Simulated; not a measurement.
Born–Oppenheimer molecular dynamics of BFH5N (8 atoms, charge 0, multiplicity 1). It starts at the highest image of a converged band. Of that band: Neighbouring images differ by up to 1.2 eV, so the band resolves the path poorly. A vibrational analysis at the climbing image gives one clearly imaginary mode, 1222i cm⁻¹: a first-order saddle point.

All numbers below come from an electronic-structure code, RKS PBE-D4/def2-SVP.

```json
{"ensemble": "NVE (velocity Verlet)", "time step": "0.5 fs", "steps asked": "200", "starting velocities drawn for": "300 K", "seed": "10887"}
```

Frames 0.5 fs apart, positions in Å, forces in eV/Å.

Velocities at 65 fs (Å/ps):

```
B 3.87 6.18 5.87
H 10.14 14.42 -5.53
F -2.33 -2.43 -1.72
H 15.49 -19.45 -1.77
N 1.66 5.22 -9.01
H -35.70 -28.58 47.94
H -8.56 -14.09 33.06
H -1.96 -45.21 21.04
```

```xyz
8
Properties=species:S:1:pos:R:3:forces:R:3 time_fs=65 energy_less_start_eV=-0.393 T=806
B -0.061 -0.080 -0.007 -1.21 1.07 -0.26
H -0.518 -0.590 0.987 0.48 -0.31 0.54
F 1.216 -0.019 -0.375 1.44 -0.73 0.01
H -0.835 -0.019 -0.949 -0.25 0.33 -0.08
N 0.160 1.885 0.805 -0.16 -0.27 2.16
H 1.177 1.978 0.985 -0.05 0.01 -0.84
H -0.189 2.736 0.416 0.08 1.20 -2.08
H -0.151 2.231 1.739 -0.32 -1.31 0.55
8
Properties=species:S:1:pos:R:3:forces:R:3 time_fs=65.5 energy_less_start_eV=-0.347 T=748
B -0.059 -0.076 -0.004 -1.21 1.11 -0.40
H -0.513 -0.583 0.985 0.42 -0.36 0.69
F 1.215 -0.020 -0.376 1.56 -0.71 0.01
H -0.828 -0.028 -0.950 -0.31 0.35 -0.09
N 0.161 1.887 0.800 -0.61 -0.95 2.65
H 1.159 1.964 1.008 0.58 0.13 -0.88
H -0.193 2.730 0.430 -0.07 1.78 -2.26
H -0.152 2.206 1.750 -0.37 -1.34 0.28
8
Properties=species:S:1:pos:R:3:forces:R:3 time_fs=66 energy_less_start_eV=-0.309 T=700
B -0.058 -0.073 -0.001 -1.20 1.14 -0.53
H -0.506 -0.577 0.984 0.36 -0.40 0.81
F 1.214 -0.021 -0.377 1.66 -0.70 0.01
H -0.821 -0.037 -0.952 -0.35 0.36 -0.08
N 0.162 1.890 0.796 -1.12 -1.40 2.97
H 1.143 1.950 1.029 1.18 0.23 -0.88
H -0.198 2.729 0.439 -0.13 2.09 -2.27
H -0.155 2.179 1.762 -0.40 -1.33 -0.03
8
Properties=species:S:1:pos:R:3:forces:R:3 time_fs=66.5 energy_less_start_eV=-0.293 T=679
B -0.057 -0.069 0.002 -1.19 1.15 -0.64
H -0.499 -0.572 0.986 0.31 -0.43 0.90
F 1.214 -0.023 -0.378 1.74 -0.69 0.01
H -0.815 -0.044 -0.953 -0.39 0.38 -0.07
N 0.162 1.892 0.793 -1.64 -1.55 3.11
H 1.129 1.936 1.048 1.67 0.32 -0.87
H -0.202 2.732 0.442 -0.07 2.08 -2.10
H -0.158 2.148 1.774 -0.44 -1.26 -0.35
8
Properties=species:S:1:pos:R:3:forces:R:3 time_fs=67 energy_less_start_eV=-0.302 T=692
B -0.056 -0.065 0.004 -1.18 1.15 -0.71
H -0.490 -0.568 0.989 0.27 -0.43 0.94
F 1.213 -0.025 -0.379 1.81 -0.67 0.01
H -0.810 -0.051 -0.955 -0.42 0.39 -0.04
N 0.162 1.894 0.790 -2.09 -1.42 3.11
H 1.119 1.924 1.065 1.96 0.39 -0.86
H -0.207 2.741 0.440 0.11 1.75 -1.78
H -0.162 2.115 1.784 -0.46 -1.16 -0.67
8
Properties=species:S:1:pos:R:3:forces:R:3 time_fs=67.5 energy_less_start_eV=-0.333 T=730
B -0.055 -0.061 0.007 -1.17 1.13 -0.74
H -0.481 -0.565 0.995 0.25 -0.40 0.93
F 1.213 -0.026 -0.379 1.85 -0.66 0.01
H -0.806 -0.057 -0.956 -0.44 0.40 0.00
N 0.162 1.896 0.788 -2.39 -1.11 3.01
H 1.115 1.912 1.079 2.02 0.44 -0.89
H -0.212 2.754 0.434 0.36 1.21 -1.36
H -0.168 2.079 1.794 -0.48 -1.01 -0.96
8
Properties=species:S:1:pos:R:3:forces:R:3 time_fs=68 energy_less_start_eV=-0.374 T=782
B -0.054 -0.056 0.009 -1.15 1.09 -0.74
H -0.472 -0.564 1.003 0.24 -0.36 0.87
F 1.213 -0.028 -0.380 1.86 -0.65 0.00
H -0.803 -0.062 -0.958 -0.45 0.40 0.05
N 0.162 1.897 0.786 -2.49 -0.72 2.88
H 1.114 1.901 1.092 1.84 0.49 -0.96
H -0.215 2.770 0.425 0.63 0.57 -0.90
H -0.174 2.040 1.801 -0.49 -0.82 -1.21
8
Properties=species:S:1:pos:R:3:forces:R:3 time_fs=68.5 energy_less_start_eV=-0.414 T=834
B -0.054 -0.052 0.011 -1.13 1.04 -0.69
H -0.462 -0.562 1.013 0.24 -0.29 0.76
F 1.213 -0.029 -0.381 1.85 -0.64 0.00
H -0.801 -0.066 -0.959 -0.45 0.41 0.10
N 0.161 1.899 0.785 -2.37 -0.37 2.73
H 1.119 1.892 1.102 1.47 0.53 -1.07
H -0.218 2.787 0.414 0.87 -0.07 -0.44
H -0.182 1.999 1.805 -0.48 -0.61 -1.40
8
Properties=species:S:1:pos:R:3:forces:R:3 time_fs=69 energy_less_start_eV=-0.447 T=876
B -0.054 -0.047 0.013 -1.10 0.97 -0.62
H -0.451 -0.562 1.025 0.25 -0.20 0.62
F 1.214 -0.031 -0.382 1.82 -0.63 0.00
H -0.801 -0.068 -0.961 -0.45 0.41 0.16
N 0.159 1.900 0.784 -2.08 -0.10 2.58
H 1.126 1.884 1.110 0.98 0.57 -1.19
H -0.218 2.804 0.401 1.05 -0.64 -0.02
H -0.190 1.957 1.806 -0.47 -0.39 -1.53
8
Properties=species:S:1:pos:R:3:forces:R:3 time_fs=69.5 energy_less_start_eV=-0.471 T=907
B -0.054 -0.042 0.015 -1.06 0.89 -0.52
H -0.440 -0.562 1.039 0.26 -0.10 0.45
F 1.215 -0.033 -0.383 1.77 -0.62 0.00
H -0.801 -0.070 -0.962 -0.44 0.41 0.22
N 0.158 1.901 0.784 -1.68 0.06 2.41
H 1.136 1.877 1.114 0.44 0.61 -1.30
H -0.215 2.819 0.389 1.16 -1.09 0.33
H -0.200 1.914 1.803 -0.46 -0.16 -1.59
8
Properties=species:S:1:pos:R:3:forces:R:3 time_fs=70 energy_less_start_eV=-0.488 T=929
B -0.055 -0.036 0.016 -0.99 0.80 -0.40
H -0.428 -0.562 1.053 0.28 0.00 0.27
F 1.216 -0.035 -0.384 1.69 -0.60 0.00
H -0.803 -0.071 -0.962 -0.42 0.41 0.28
N 0.155 1.902 0.784 -1.23 0.12 2.20
H 1.148 1.871 1.116 -0.08 0.63 -1.39
H -0.210 2.832 0.377 1.19 -1.43 0.62
H -0.211 1.870 1.796 -0.44 0.07 -1.58
8
Properties=species:S:1:pos:R:3:forces:R:3 time_fs=70.5 energy_less_start_eV=-0.503 T=949
B -0.056 -0.031 0.018 -0.90 0.72 -0.28
H -0.416 -0.562 1.069 0.28 0.11 0.08
F 1.217 -0.037 -0.385 1.60 -0.59 0.00
H -0.805 -0.071 -0.962 -0.40 0.41 0.34
N 0.153 1.904 0.784 -0.76 0.08 1.96
H 1.159 1.867 1.114 -0.54 0.64 -1.43
H -0.202 2.841 0.366 1.15 -1.64 0.84
H -0.224 1.827 1.786 -0.43 0.29 -1.50
```

Of the whole run (100 fs, mean temperature of the second half 920 K): The conserved energy stayed within 0.22 meV per atom of its start (net change 0.12 meV per atom), so the integration is sound. The kinetic energy rose, since the run started high on the potential surface and went downhill. A run of 0.1 ps of so small a system gives no equilibrium averages. The orbitals stay closed-shell, which can raise the energy where a bond breaks towards radicals; this wasn't checked here.

The run took 4.4 min on 1 thread of Arm Neoverse V1 (shared host), peak memory 0.11 GiB.
